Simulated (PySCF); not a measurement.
Gas-phase reaction: 2 AlF3.NH3 → 2 Al + 3 F2 + 2 NH3

Energies from PySCF, thermal terms from the rigid-rotor harmonic-oscillator model, ideal gas at 1 bar. † marks an energy on the PBE0/def2-TZVP geometry and frequencies; other levels use their own. CCSD(T) freezes the core. 6-31G* has spherical d functions here. Open shells (unrestricted): Al (multiplicity 2, electronic degeneracy 6); the rest are closed-shell singlets. Spin-orbit splitting is ignored; it lowers the true energy and changes the entropy of Al. B3LYP is the form with VWN-RPA correlation. Adducts (AlF3.NH3) have no counterpoise correction, and HF, PBE, BLYP, B3LYP and PBE0 lack dispersion. AlF3.NH3: computed as isolated molecules; such fragments, hydroxides, amides, oligomers or adducts are transient or little studied in the gas. CCSD(T) isn't extrapolated to the basis-set limit; its ΔH°(298 K) is 3319.0 kJ in def2-SVP and 3362.3 kJ in def2-TZVPP. The harmonic model lacks anharmonicity and excited electronic states, which grow with temperature; levels with a mode under 35 cm⁻¹ are left out. Soft modes under 120 cm⁻¹ make the harmonic entropy rough for AlF3.NH3.

```csv
level,"ΔE electronic, kJ","ΔH°(298 K), kJ","ΔS°(298 K), J/K","ΔG°(1600 K), kJ"
B3LYP/def2-TZVP†,3332,3302,618,2348
CCSD(T)/def2-TZVPP†,3392,3362,618,2408
HF/6-31G*,3402,3371,634,2391
PBE0/def2-SVP†,3343,3313,618,2359
r2SCAN/def2-TZVP†,3419,3389,618,2435
LDA/def2-TZVP†,3437,3407,618,2452
ωB97X-V/def2-TZVP†,3405,3375,618,2421
```
ΔH° is lowest at B3LYP/def2-TZVP† and highest at LDA/def2-TZVP†. No reference value is set beside these.
